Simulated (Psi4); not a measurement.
# C2H6O2 (ethylene glycol) at TPSSh/6-31G(d) (spherical functions)

Aim: the vertical singlet–triplet gap of C2H6O2 (ethylene glycol) at TPSSh/6-31G* (spherical functions), from 2 runs. 

Program for the calculation: Psi4 1.11.

### 1 The molecule

The species is C2H6O2 (10 atoms), meant as a singlet with charge 0. SMILES: `OCCO`. Geometry: relaxed at PBE0-D4/def2-TZVP. This is a higher conformer, about 11 kJ/mol above the lowest found by a separate search.

Bond lengths: O1–C2 1.411 Å, C2–C3 1.514 Å, C3–O4 1.410 Å, O1–H5 0.959 Å, C2–H6 1.098 Å, C2–H7 1.101 Å, C3–H8 1.098 Å, C3–H9 1.092 Å, O4–H10 0.960 Å. Some angles: O1–C2–C3 107.6°, C2–C3–O4 111.8°, O1–C2–H6 112.0°, O1–C2–H7 111.2°, C3–C2–H6 109.0°, C3–C2–H7 109.3°, C2–O1–H5 108.9°, C2–C3–H8 109.3°, C2–C3–H9 109.4°, O4–C3–H8 112.0°.

### 2 The energy at TPSSh/6-31G(d) (spherical functions)

The input, c2h6o2.py:

```python
import psi4

psi4.set_memory(1600000000)
psi4.set_num_threads(1)
psi4.set_output_file('run.log', False)

molecule = psi4.geometry("""
O     -1.732000     0.054800    -0.233100
C     -0.380800     0.456800    -0.281400
C      0.425300    -0.548600     0.513500
O      1.797400    -0.224600     0.528400
H     -2.268700     0.718300    -0.670600
H     -0.233000     1.454800     0.151200
H     -0.009800     0.482600    -1.318200
H      0.244000    -1.555600     0.116200
H      0.091100    -0.540900     1.552900
H      2.149700    -0.348800    -0.356200
symmetry c1
""")

psi4.set_options(dict(puream=True, e_convergence=1e-09, d_convergence=1e-08, scf_type='pk', dft_radial_points=99, dft_spherical_points=590))

result = psi4.energy("tpssh/6-31G*", molecule=molecule)
print(f'total energy {result:.8f} hartree = {result * 27.211386:.5f} eV')
for k, v in sorted(psi4.core.scalar_variables().items()):
    print(f'{k:45s} {v:18.10f}')
```

Started as:

```sh
$ python c2h6o2.py
```

run.log, cut to the lines that bear on the results:

```text
[...]
  Running in c1 symmetry.
[...]
  Nuclear repulsion =  130.713669437011305
[...]
  Multiplicity = 1
[...]
  Nalpha       = 17
  Nbeta        = 17
[...]
    Number of basis functions: 68
[...]
   @RKS iter   1:  -229.96805012752387   -2.41583e-01   1.14191e-02 ADIIS/DIIS
[...]
   @RKS iter  11:  -230.23326140556341   -5.37170e-12   8.81475e-09 DIIS
[...]
    Orbital Energies [Eh]
    ---------------------
    Doubly Occupied:
       1A    -19.062801     2A    -19.061271     3A    -10.159771
       4A    -10.155734     5A     -1.002433     6A     -0.991224
       7A     -0.713885     8A     -0.597427     9A     -0.507479
      10A     -0.476195    11A     -0.438087    12A     -0.405425
      13A     -0.374875    14A     -0.323071    15A     -0.303022
      16A     -0.248120    17A     -0.244221
[...]
  @RKS Final Energy:  -230.23326140556341
   => Energetics <=
    Nuclear Repulsion Energy =            130.7136694370113048
    One-Electron Energy =                -572.9510416839759728
    Two-Electron Energy =                 239.4617348973318940
    DFT Exchange-Correlation Energy =     -27.4576240559306086
    Empirical Dispersion Energy =           0.0000000000000000
    VV10 Nonlocal Energy =                  0.0000000000000000
    Total Energy =                       -230.2332614055634110
[...]
 Multipole Moments:
 ------------------------------------------------------------------------------------
     Multipole            Electronic (a.u.)      Nuclear  (a.u.)        Total (a.u.)
 ------------------------------------------------------------------------------------
 L = 1.  Multiply by 2.5417464519 to convert [e a0] to [Debye]
 Dipole X            :          0.0108382           -0.1657802           -0.1549420
 Dipole Y            :         -0.1684254            0.5238926            0.3554673
 Dipole Z            :          0.3271935           -1.1243947           -0.7972013
 Magnitude           :                                                    0.8865066
[...]
```

The script printed:

```text
total energy -230.23326141 hartree = -6264.96615 eV
CURRENT ENERGY                                   -230.2332614056
CURRENT REFERENCE ENERGY                         -230.2332614056
DD SOLVATION ENERGY                                 0.0000000000
DFT FUNCTIONAL TOTAL ENERGY                      -230.2332614056
DFT TOTAL ENERGY                                 -230.2332614056
DFT VV10 ENERGY                                     0.0000000000
DFT XC ENERGY                                     -27.4576240559
GRID ELECTRONS ALPHA                               17.0000003434
GRID ELECTRONS BETA                                17.0000003434
GRID ELECTRONS TOTAL                               34.0000006868
NUCLEAR REPULSION ENERGY                          130.7136694370
ONE-ELECTRON ENERGY                              -572.9510416840
PCM POLARIZATION ENERGY                             0.0000000000
PE ENERGY                                           0.0000000000
SCF ITERATION ENERGY                             -230.2332614056
SCF ITERATIONS                                     11.0000000000
SCF TOTAL ENERGY                                 -230.2332614056
TWO-ELECTRON ENERGY                               239.4617348973
XC GRID RADIAL POINTS                              99.0000000000
XC GRID SPHERICAL POINTS                          590.0000000000
XC GRID TOTAL POINTS                           548665.0000000000
```

It took 39 s on 1 thread of Intel Xeon Platinum 8488C (Sapphire Rapids), shared host; peak memory 1.1 GiB.

### 3 The triplet: energy and forces at UTPSSh/6-31G(d) (spherical functions)

The input, run.py:

```python
import numpy as np
from ase.calculators.psi4 import Psi4
from ase import Atoms

mol = Atoms(['O', 'C', 'C', 'O', 'H', 'H', 'H', 'H', 'H', 'H'], positions=[
    [-1.732000, 0.054800, -0.233100],
    [-0.380800, 0.456800, -0.281400],
    [0.425300, -0.548600, 0.513500],
    [1.797400, -0.224600, 0.528400],
    [-2.268700, 0.718300, -0.670600],
    [-0.233000, 1.454800, 0.151200],
    [-0.009800, 0.482600, -1.318200],
    [0.244000, -1.555600, 0.116200],
    [0.091100, -0.540900, 1.552900],
    [2.149700, -0.348800, -0.356200],
])
calc = Psi4(atoms=mol, method='tpssh', basis='6-31G*', memory='1600MB', num_threads=1, charge=0, multiplicity=3, label='c2h6o2', reference='uks')
calc.psi4.set_options({'puream': True, 'e_convergence': 1e-09, 'd_convergence': 1e-08, 'scf_type': 'pk', 'dft_radial_points': 99, 'dft_spherical_points': 590, 'maxiter': 200})
mol.calc = calc

forces = mol.get_forces()
print(f'energy: {mol.get_potential_energy():.6f} eV')
print('forces / eV A^-1')
print(np.round(forces, 5))
```

Started as:

```sh
$ python run.py
```

c2h6o2.dat, cut to the lines that bear on the results:

```text
[...]
  Running in c1 symmetry.
[...]
  Nuclear repulsion =  130.713669437011305
[...]
  Multiplicity = 3
[...]
  Nalpha       = 18
  Nbeta        = 16
[...]
    Number of basis functions: 68
[...]
   @UKS iter   1:  -229.62064608136328    1.05821e-01   1.17668e-02 ADIIS/DIIS
[...]
   @UKS iter  25:  -229.96047380206917   -1.22213e-12   3.70339e-09 DIIS
[...]
   @S^2 Observed:                2.004316590E+00
[...]
  @UKS Final Energy:  -229.96047380206917
   => Energetics <=
    Nuclear Repulsion Energy =            130.7136694370113048
    One-Electron Energy =                -571.3494058410722118
    Two-Electron Energy =                 238.0146666220465477
    DFT Exchange-Correlation Energy =     -27.3394040200547828
    Empirical Dispersion Energy =           0.0000000000000000
    VV10 Nonlocal Energy =                  0.0000000000000000
    Total Energy =                       -229.9604738020691741
[...]
 Multipole Moments:
 ------------------------------------------------------------------------------------
     Multipole            Electronic (a.u.)      Nuclear  (a.u.)        Total (a.u.)
 ------------------------------------------------------------------------------------
 L = 1.  Multiply by 2.5417464519 to convert [e a0] to [Debye]
 Dipole X            :          0.2132099           -0.1657802            0.0474297
 Dipole Y            :         -0.4540953            0.5238926            0.0697973
 Dipole Z            :          0.9161498           -1.1243947           -0.2082449
 Magnitude           :                                                    0.2246935
[...]
  -Total Gradient:
     Atom            X                  Y                   Z
    ------   -----------------  -----------------  -----------------
       1       -0.021075426643     0.069934740730    -0.031449709378
       2       -0.038723884486    -0.013165353317     0.000827611734
       3        0.036002680470     0.019390357983    -0.011560802423
       4       -0.002978256231    -0.012770440933    -0.064297254729
       5        0.051233166209    -0.064817010260     0.029423536931
       6        0.007982047022    -0.008939744401     0.007602209770
       7        0.003240473140     0.003928991472     0.001640361338
       8       -0.007304177559     0.002907763458     0.007571331556
       9       -0.002811201555    -0.003535579290    -0.001305316317
      10       -0.025569613310     0.007063193764     0.061558057305
[...]
```

On the terminal:

```text
energy: -6257.543223 eV
forces / eV A^-1
[[ 1.08374 -3.59619  1.61721]
 [ 1.99126  0.67699 -0.04256]
 [-1.85133 -0.99709  0.59448]
 [ 0.15315  0.65668  3.3063 ]
 [-2.63452  3.33302 -1.51302]
 [-0.41045  0.4597  -0.39092]
 [-0.16663 -0.20204 -0.08435]
 [ 0.3756  -0.14952 -0.38933]
 [ 0.14456  0.18181  0.06712]
 [ 1.31484 -0.3632  -3.16544]]
```

It took 2.1 min on 1 thread of Intel Xeon Platinum 8488C (Sapphire Rapids), shared host; peak memory 1.1 GiB.

### 4 Summary of results

Level: TPSSh/6-31G* (spherical functions).

```
                                        quantity          value
                           singlet: total energy  -230.23326 Eh
                          singlet: dipole moment         2.25 D
                            singlet: HOMO energy       -6.65 eV
                            singlet: LUMO energy        1.76 eV
                          singlet: HOMO–LUMO gap        8.40 eV
                           triplet: total energy  -229.96047 Eh
                          triplet: dipole moment         0.57 D
     triplet: HOMO energy (highest over α and β)       -0.01 eV
                                   triplet: ⟨S²⟩          2.004
               triplet: largest force on an atom     4.510 eV/Å
vertical energy of the triplet above the singlet       7.423 eV
```

At this shape the triplet lies 7.42 eV (171 kcal/mol) above the singlet.
